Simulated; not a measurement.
Born–Oppenheimer molecular dynamics of BH₆P (8 atoms, charge 0, multiplicity 1). It starts at the highest image of a converged band. Of that band: Neighbouring images differ by up to 1.5 eV, so the band resolves the path poorly. A vibrational analysis at the climbing image gives one clearly imaginary mode, 1377i cm⁻¹: a first-order saddle point.

Computed with RHF/6-31G*.

```json
{
 "ensemble": "NVE (velocity Verlet)",
 "time step": "0.5 fs",
 "steps asked": "200",
 "starting velocities drawn for": "100 K",
 "seed": "7673"
}
```

Frames 0.5 fs apart, positions in Å, forces in eV/Å.

Velocities at 55 fs (Å/ps):

```
B 2.50 -2.34 -11.33
H 5.99 55.57 79.34
H -3.15 -10.67 19.32
H -20.91 -32.44 -25.98
P 0.55 -2.55 0.49
H -11.43 12.42 -1.14
H -15.14 -2.01 -27.57
H 1.07 80.56 62.55
```

```xyz
8
Properties=species:S:1:pos:R:3:forces:R:3 time_fs=55 energy_less_start_eV=-1.253 T=1716
B -0.063 -0.654 -0.139 -0.95 -0.23 -0.60
H 0.140 2.597 3.816 -0.61 -1.10 -1.38
H 0.724 0.170 0.173 0.30 -0.07 -0.05
H -0.943 -0.328 -0.938 0.62 -0.31 0.80
P -0.031 -2.401 0.748 -0.08 0.57 0.22
H -1.091 -3.097 0.163 0.08 -0.03 -0.33
H 1.042 -3.017 0.092 0.03 0.06 -0.04
H 0.365 3.002 4.326 0.61 1.10 1.38
8
Properties=species:S:1:pos:R:3:forces:R:3 time_fs=55.5 energy_less_start_eV=-1.250 T=1712
B -0.062 -0.655 -0.145 -1.10 -0.30 -0.60
H 0.142 2.624 3.854 -0.52 -0.98 -1.17
H 0.723 0.165 0.183 0.28 -0.02 -0.12
H -0.952 -0.345 -0.950 0.79 -0.28 0.90
P -0.031 -2.402 0.748 -0.09 0.56 0.16
H -1.096 -3.091 0.162 0.10 -0.02 -0.31
H 1.035 -3.018 0.078 0.03 0.05 -0.03
H 0.366 3.044 4.359 0.52 0.98 1.17
8
Properties=species:S:1:pos:R:3:forces:R:3 time_fs=56 energy_less_start_eV=-1.256 T=1719
B -0.061 -0.657 -0.150 -1.20 -0.37 -0.56
H 0.143 2.648 3.889 -0.31 -0.61 -0.70
H 0.722 0.159 0.192 0.24 0.02 -0.19
H -0.960 -0.362 -0.960 0.92 -0.22 0.95
P -0.030 -2.404 0.748 -0.11 0.54 0.10
H -1.102 -3.085 0.161 0.12 -0.02 -0.28
H 1.027 -3.019 0.064 0.03 0.05 -0.02
H 0.368 3.088 4.395 0.31 0.61 0.70
8
Properties=species:S:1:pos:R:3:forces:R:3 time_fs=56.5 energy_less_start_eV=-1.257 T=1719
B -0.060 -0.658 -0.157 -1.23 -0.44 -0.48
H 0.144 2.671 3.922 -0.06 -0.12 -0.14
H 0.722 0.154 0.201 0.19 0.04 -0.26
H -0.966 -0.380 -0.968 1.00 -0.15 0.95
P -0.030 -2.405 0.749 -0.12 0.51 0.03
H -1.107 -3.079 0.158 0.14 -0.01 -0.25
H 1.020 -3.019 0.050 0.02 0.04 0.00
H 0.372 3.133 4.432 0.06 0.12 0.14
8
Properties=species:S:1:pos:R:3:forces:R:3 time_fs=57 energy_less_start_eV=-1.246 T=1706
B -0.060 -0.659 -0.163 -1.21 -0.51 -0.34
H 0.144 2.693 3.955 0.17 0.36 0.38
H 0.723 0.148 0.209 0.13 0.06 -0.33
H -0.969 -0.398 -0.973 1.03 -0.07 0.92
P -0.030 -2.406 0.749 -0.13 0.48 -0.05
H -1.111 -3.073 0.155 0.16 -0.01 -0.22
H 1.012 -3.020 0.036 0.01 0.05 0.02
H 0.375 3.179 4.470 -0.17 -0.36 -0.38
8
Properties=species:S:1:pos:R:3:forces:R:3 time_fs=57.5 energy_less_start_eV=-1.227 T=1682
B -0.060 -0.661 -0.169 -1.12 -0.58 -0.17
H 0.144 2.716 3.990 0.35 0.76 0.77
H 0.724 0.143 0.217 0.07 0.06 -0.41
H -0.970 -0.416 -0.976 1.00 0.02 0.84
P -0.030 -2.407 0.749 -0.14 0.45 -0.13
H -1.116 -3.067 0.152 0.19 0.00 -0.18
H 1.005 -3.020 0.022 0.00 0.05 0.04
H 0.378 3.224 4.507 -0.35 -0.76 -0.77
8
Properties=species:S:1:pos:R:3:forces:R:3 time_fs=58 energy_less_start_eV=-1.208 T=1658
B -0.060 -0.663 -0.175 -0.98 -0.65 0.05
H 0.146 2.741 4.026 0.46 1.02 1.00
H 0.724 0.138 0.223 0.01 0.06 -0.48
H -0.968 -0.435 -0.977 0.92 0.12 0.72
P -0.029 -2.408 0.749 -0.15 0.42 -0.21
H -1.120 -3.061 0.148 0.20 0.00 -0.14
H 0.998 -3.021 0.009 -0.01 0.05 0.07
H 0.380 3.267 4.542 -0.46 -1.02 -1.00
8
Properties=species:S:1:pos:R:3:forces:R:3 time_fs=58.5 energy_less_start_eV=-1.197 T=1644
B -0.061 -0.664 -0.181 -0.79 -0.72 0.30
H 0.148 2.769 4.064 0.49 1.14 1.08
H 0.725 0.133 0.229 -0.05 0.05 -0.55
H -0.964 -0.453 -0.977 0.80 0.22 0.56
P -0.029 -2.409 0.750 -0.16 0.39 -0.28
H -1.123 -3.055 0.144 0.22 0.00 -0.11
H 0.990 -3.021 -0.005 -0.01 0.06 0.09
H 0.381 3.308 4.574 -0.49 -1.14 -1.08
8
Properties=species:S:1:pos:R:3:forces:R:3 time_fs=59 energy_less_start_eV=-1.196 T=1643
B -0.061 -0.666 -0.187 -0.55 -0.79 0.58
H 0.152 2.799 4.105 0.46 1.10 1.00
H 0.726 0.129 0.233 -0.11 0.04 -0.62
H -0.959 -0.470 -0.975 0.62 0.33 0.35
P -0.029 -2.410 0.750 -0.16 0.35 -0.36
H -1.126 -3.049 0.139 0.23 0.00 -0.08
H 0.983 -3.021 -0.018 -0.02 0.07 0.12
H 0.381 3.345 4.604 -0.46 -1.10 -1.00
8
Properties=species:S:1:pos:R:3:forces:R:3 time_fs=59.5 energy_less_start_eV=-1.202 T=1649
B -0.062 -0.669 -0.193 -0.28 -0.86 0.89
H 0.157 2.832 4.148 0.36 0.89 0.79
H 0.727 0.124 0.235 -0.15 0.04 -0.68
H -0.951 -0.487 -0.972 0.39 0.43 0.12
P -0.029 -2.411 0.750 -0.16 0.33 -0.43
H -1.129 -3.043 0.134 0.23 -0.01 -0.04
H 0.976 -3.021 -0.032 -0.02 0.07 0.15
H 0.380 3.381 4.632 -0.36 -0.89 -0.79
8
Properties=species:S:1:pos:R:3:forces:R:3 time_fs=60 energy_less_start_eV=-1.205 T=1652
B -0.063 -0.671 -0.199 0.01 -0.93 1.21
H 0.162 2.867 4.194 0.21 0.52 0.44
H 0.727 0.119 0.236 -0.19 0.04 -0.72
H -0.943 -0.502 -0.969 0.14 0.52 -0.14
P -0.029 -2.412 0.750 -0.16 0.30 -0.50
H -1.130 -3.037 0.130 0.22 -0.02 -0.01
H 0.968 -3.021 -0.044 -0.02 0.08 0.17
H 0.378 3.414 4.657 -0.21 -0.52 -0.44
8
Properties=species:S:1:pos:R:3:forces:R:3 time_fs=60.5 energy_less_start_eV=-1.195 T=1640
B -0.063 -0.674 -0.205 0.31 -1.00 1.52
H 0.169 2.903 4.240 0.00 0.00 0.00
H 0.727 0.115 0.235 -0.21 0.06 -0.75
H -0.935 -0.517 -0.966 -0.13 0.61 -0.41
P -0.028 -2.413 0.750 -0.16 0.28 -0.56
H -1.132 -3.031 0.125 0.21 -0.03 0.01
H 0.961 -3.020 -0.057 -0.02 0.08 0.19
H 0.375 3.446 4.682 0.00 0.00 0.00
```

Of the whole run (100 fs, mean temperature of the second half 1703 K): The conserved energy stayed within 0.18 meV per atom of its start (net change -0.073 meV per atom), so the integration is sound. The kinetic energy rose, since the run started high on the potential surface and went downhill. It ends in pieces (BH4P + H2), so much of that is their flight and rotation, not heat. A run of 0.1 ps of so small a system gives no equilibrium averages. The orbitals stay closed-shell, which can raise the energy where a bond breaks towards radicals; this wasn't checked here.

The run took 88 s on 1 thread of Arm Neoverse V1 (shared host), peak memory 0.082 GiB.
